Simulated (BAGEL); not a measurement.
# HF/6-31G(d) (density fitting with cc-pvqz-jkfit, spherical functions) run of BCl (SMILES [B]Cl)

Aim: the vertical electron affinity of BCl at HF/6-31G* (density fitting with cc-pvqz-jkfit, spherical functions), from 2 runs. 

Program for the calculation: BAGEL 1.2.2.

10 further runs of the same task are left out: 10 set aside as unsound or not needed.

## (1) The structure to begin with

BCl: 2 atoms, total charge 0, spin state singlet. As SMILES, `[B]Cl`. The coordinates come from a PBE0-D4/def2-TZVP relaxation.

Bond lengths: B1–Cl2 1.718 Å.

## (2) The energy at HF/6-31G(d) (density fitting with cc-pvqz-jkfit, spherical functions)

input.json

```json
{ "bagel": [

{
  "title": "molecule",
  "basis": "6-31gs.json",
  "df_basis": "cc-pvqz-jkfit",
  "angstrom": true,
  "geometry": [
    { "atom": "B", "xyz": [    0.000000,    0.000000,   -0.069660 ] },
    { "atom": "Cl", "xyz": [    0.000000,    0.000000,    1.648190 ] }
  ]
},
{
  "title": "hf"
},
{
  "title": "print",
  "file": "orbitals.molden",
  "orbitals": true
}

]}
```

The basis set 6-31G* is read from a file made from the Basis Set Exchange's data (not shown).

Command:

```bash
$ BAGEL_NUM_THREADS=1 BAGEL input.json > input.out
```

Log:

```text
* using 1 threads per process

  ===============================================================
  ===============================================================

  *** Geometry ***

  { "atom" : "B", "xyz" : [      0.000000,      0.000000,     -0.131638 ] },
  { "atom" : "Cl", "xyz" : [      0.000000,      0.000000,      3.114628 ] },

  Number of auxiliary basis functions:      254

  Since a DF basis is specified, we compute 2- and 3-index integrals:
    o Being stored without compression. Storage requirement is 0.002 GB

  Number of basis functions:       32
  Number of electrons      :       22

    * METHOD: MOLECULE                             0.04

  *** RHF ***

  === Nuclear Repulsion ===
    26.1839292761

      * DIIS with orbital gradients will be used.

  === RHF iteration (6-31gs.json) ===
      0       -484.07950651          0.01023749           0.00
      1       -484.10051511          0.00495347           0.01
      2       -484.10456716          0.00142116           0.01
      3       -484.10533483          0.00027683           0.01
      4       -484.10535789          0.00010968           0.01
      5       -484.10536153          0.00001599           0.00
      6       -484.10536160          0.00000338           0.01
      7       -484.10536160          0.00000041           0.01
      8       -484.10536160          0.00000008           0.01
      9       -484.10536160          0.00000002           0.00
     10       -484.10536160          0.00000000           0.01
    * SCF iteration converged.

    * Permanent dipole moment:
           (    0.000000,     0.000000,    -0.364074) a.u.

    * METHOD: HF                                   0.10

    * METHOD: PRINT                                0.00

  ===============================================================
```

It took 0.28 s on 1 thread of Arm Neoverse V1, shared host.

## (3) The doublet anion

hf.json

```json
{ "bagel": [

{
  "title": "molecule",
  "basis": "6-31gs.json",
  "df_basis": "cc-pvqz-jkfit",
  "angstrom": true,
  "geometry": [
    { "atom": "B", "xyz": [       0.000000,       0.000000,      -0.069660 ] },
    { "atom": "Cl", "xyz": [       0.000000,       0.000000,       1.648190 ] }
  ]
},

{
  "title": "uhf",
  "charge": -1,
  "nopen": 1
},

{
  "title": "print",
  "file": "orbitals.molden",
  "orbitals": true
}

]}
```

The basis set 6-31G* is read from a file made from the Basis Set Exchange's data (not shown).

Command:

```bash
$ BAGEL_NUM_THREADS=1 BAGEL hf.json > hf.out
```

Log:

```text
* using 1 threads per process

  ===============================================================
  ===============================================================

  *** Geometry ***

  { "atom" : "B", "xyz" : [      0.000000,      0.000000,     -0.131638 ] },
  { "atom" : "Cl", "xyz" : [      0.000000,      0.000000,      3.114628 ] },

  Number of auxiliary basis functions:      254

  Since a DF basis is specified, we compute 2- and 3-index integrals:
    o Being stored without compression. Storage requirement is 0.002 GB

  Number of basis functions:       32
  Number of electrons      :       22

    * METHOD: MOLECULE                             0.04

  *** Open-shell HF ***

  === Nuclear Repulsion ===
    26.1839292761

      * DIIS with orbital gradients will be used.

  === UHF iteration (6-31gs.json) ===
      0       -484.00682823          0.02002694           0.01
      1       -484.04422854          0.00894382           0.01
      2       -484.04803820          0.00253290           0.01
      3       -484.04865306          0.00104166           0.01
      4       -484.04887975          0.00015431           0.01
      5       -484.04889840          0.00005844           0.01
      6       -484.04890336          0.00001638           0.01
      7       -484.04890492          0.00000887           0.01
      8       -484.04890564          0.00000173           0.01
      9       -484.04890567          0.00000038           0.01
     10       -484.04890568          0.00000017           0.01
     11       -484.04890568          0.00000008           0.01
     12       -484.04890568          0.00000002           0.01
     13       -484.04890568          0.00000000           0.01
    * SCF iteration converged.

    * S^2 (UHF) is 0.7625

    * Permanent dipole moment:
           (   -0.000000,     0.000000,    -2.078431) a.u.

    * METHOD: UHF                                  0.18

    * METHOD: PRINT                                0.00

  ===============================================================
```

Run time: 0.37 s. Hardware: 1 thread of Arm Neoverse V1, shared host.

## (4) What came out

At HF/6-31G* (density fitting with cc-pvqz-jkfit, spherical functions):

| quantity | value |
| --- | --- |
| singlet BCl: total energy | -484.10536 Eh |
| singlet BCl: dipole moment | 0.93 D |
| singlet BCl: HOMO energy | -10.21 eV |
| singlet BCl: LUMO energy | 2.36 eV |
| singlet BCl: HOMO–LUMO gap | 12.57 eV |
| doublet anion: total energy | -484.04891 Eh |
| doublet anion: ⟨S²⟩ | 0.762 |
| vertical electron affinity (to the doublet anion) | -1.536 eV |

The anion lies 1.54 eV (35 kcal/mol) above the neutral: the electron isn't bound at this level, and such a value depends on the basis. Without diffuse functions anions come out too high. Hartree–Fock misses the correlation that binds many anions.
